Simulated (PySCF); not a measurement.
**Basis-set dependence of population analyses: `C=C=C(C)C`**

C5H8.
Bonds: C1–C2 (double), C2–C3 (double), C3–C4, C3–C5. Hydrogens: H6, H7 on C1; H8, H9, H10 on C4; H11, H12, H13 on C5.

PBE0 throughout (PySCF), one geometry, spherical d and f functions. Isolated species at its PBE0-D3(BJ)/def2-SVP geometry, gas phase. Atoms taken as equivalent share a column and are averaged.

Mulliken charges (e):

```
        basis  functions      C1      C2      C3   C4/C5   H6/H7  H8 (×6)
       STO-3G         33  -0.204  -0.009  -0.022  -0.233  +0.091   +0.087
        6-31G         61  -0.481  +0.128  -0.028  -0.518  +0.177   +0.177
       6-31G*         86  -0.589  +0.260  -0.037  -0.563  +0.187   +0.186
     def2-SVP        110  -0.249  +0.104  -0.316  +0.010  +0.076   +0.048
     pcSseg-1        125  -0.184  -0.013  -0.468  -0.182  +0.147   +0.123
6-311+G(2d,p)        183  -0.713  +1.322  -0.262  -0.762  +0.131   +0.152
    def2-TZVP        203  -0.327  +0.045  -0.056  -0.356  +0.142   +0.128
```

IAO charges (e):

```json
{"basis": "STO-3G", "functions": "33", "C1": "-0.310", "C2": "+0.017", "C3": "-0.047", "C4/C5": "-0.392", "H6/H7": "+0.143", "H8 (×6)": "+0.140"}
{"basis": "6-31G", "functions": "61", "C1": "-0.369", "C2": "+0.004", "C3": "-0.017", "C4/C5": "-0.430", "H6/H7": "+0.164", "H8 (×6)": "+0.152"}
{"basis": "6-31G*", "functions": "86", "C1": "-0.359", "C2": "+0.004", "C3": "-0.020", "C4/C5": "-0.409", "H6/H7": "+0.159", "H8 (×6)": "+0.146"}
{"basis": "def2-SVP", "functions": "110", "C1": "-0.355", "C2": "+0.003", "C3": "-0.019", "C4/C5": "-0.398", "H6/H7": "+0.156", "H8 (×6)": "+0.142"}
{"basis": "pcSseg-1", "functions": "125", "C1": "-0.363", "C2": "-0.001", "C3": "-0.021", "C4/C5": "-0.407", "H6/H7": "+0.161", "H8 (×6)": "+0.146"}
{"basis": "6-311+G(2d,p)", "functions": "183", "C1": "-0.377", "C2": "+0.002", "C3": "-0.019", "C4/C5": "-0.420", "H6/H7": "+0.166", "H8 (×6)": "+0.150"}
{"basis": "def2-TZVP", "functions": "203", "C1": "-0.377", "C2": "+0.003", "C3": "-0.019", "C4/C5": "-0.420", "H6/H7": "+0.166", "H8 (×6)": "+0.150"}
```

Hirshfeld charges (e):

```
        basis  functions      C1      C2      C3   C4/C5   H6/H7  H8 (×6)
       STO-3G         33  -0.076  -0.041  -0.008  -0.031  +0.034   +0.020
        6-31G         61  -0.122  -0.029   0.000  -0.095  +0.051   +0.040
       6-31G*         86  -0.122  -0.027  -0.004  -0.095  +0.051   +0.040
     def2-SVP        110  -0.125  -0.017   0.000  -0.109  +0.051   +0.043
     pcSseg-1        125  -0.124  -0.015  -0.004  -0.112  +0.051   +0.044
6-311+G(2d,p)        183  -0.125  -0.021  -0.014  -0.110  +0.052   +0.046
    def2-TZVP        203  -0.128  -0.018  -0.009  -0.114  +0.052   +0.046
```

ESP-fitted charges (e):

```tsv
basis	functions	C1	C2	C3	C4/C5	H6/H7	H8 (×6)
STO-3G	33	-0.325	-0.007	+0.280	-0.601	+0.129	+0.166
6-31G	61	-0.507	+0.017	+0.254	-0.585	+0.199	+0.168
6-31G*	86	-0.497	-0.007	+0.315	-0.637	+0.198	+0.178
def2-SVP	110	-0.457	-0.028	+0.273	-0.562	+0.186	+0.160
pcSseg-1	125	-0.485	-0.040	+0.292	-0.601	+0.201	+0.172
6-311+G(2d,p)	183	-0.530	-0.035	+0.379	-0.688	+0.213	+0.189
def2-TZVP	203	-0.524	-0.039	+0.387	-0.688	+0.210	+0.189
```

Which scheme is steadiest as the basis changes?

Largest range over the bases for any column: IAO 0.07 e, Hirshfeld 0.08 e, ESP-fitted 0.20 e, Mulliken 1.34 e. IAO charges move least and Mulliken charges most, counted in e. Without the minimal STO-3G basis the ranges are IAO 0.03, Hirshfeld 0.02, ESP-fitted 0.13, Mulliken 1.34 e.

How much do the charges still move between the two largest bases, 6-311+G(2d,p) and def2-TZVP?

At most, over all atoms: Mulliken 1.277 e, IAO 0.001 e, Hirshfeld 0.006 e, ESP-fitted 0.008 e.

What do the same runs give for the total energy, the frontier levels and the dipole moment?

```tsv
basis	energy (Eh)	HOMO (eV)	LUMO (eV)	μ (D)
STO-3G	-192.6952	-5.09	3.76	0.53
6-31G	-194.9993	-6.63	1.07	0.62
6-31G*	-195.0399	-6.63	1.04	0.58
def2-SVP	-194.9054	-6.80	0.76	0.63
pcSseg-1	-195.0197	-6.87	0.60	0.63
6-311+G(2d,p)	-195.0987	-6.86	0.36	0.64
def2-TZVP	-195.1137	-6.85	0.53	0.63
```

The dipole is fixed by the density alone, so its range of 0.11 D shows that the density itself changes with the basis, not only its division among atoms.

Wall time of the runs with 13 atoms in the input: PBE0/STO-3G NMR shielding, 2.6 s; PBE0/6-31G NMR shielding, 4.7 s; PBE0/6-31G* NMR shielding, 6.3 s; PBE0/def2-SVP NMR shielding, 7.8 s; PBE0/pcSseg-1 NMR shielding, 11 s; PBE0/6-311+G(2d,p) NMR shielding, 18 s; PBE0/def2-TZVP NMR shielding, 22 s. They ran on one thread (processor not recorded). Each time covers all that its run computed.
